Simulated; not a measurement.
System: diamond-structure Si. Method: LDA (plane waves, PAW).

Run with plane-wave cutoff 520 eV, 12×12×12 k mesh, perturbation theory, force constants from a 4×4×4 q mesh, scalar-relativistic PAW data made under PBE.

Quasi-harmonic isothermal bulk modulus against temperature at zero pressure (zero-point motion included); the last value is withheld.

```tsv
T (K)	isothermal bulk modulus (GPa)
300	93.1
400	92.1
500	91.1
600	90.1
700	89.1
800	?
```

Task: Fit a straight line to the rows shown and predict the value at 800 K.

Result: Means: 500 K and 91.10 GPa. Σ(T − T̄)(y − ȳ) = -1000.0 and Σ(T − T̄)² = 100000, so the slope is -0.01 GPa/K. At 800 K: 91.10 + (-0.01) × 300 = 88.1 GPa. The run gives 88.1 GPa.

Anharmonicity beyond the change of volume is left out.
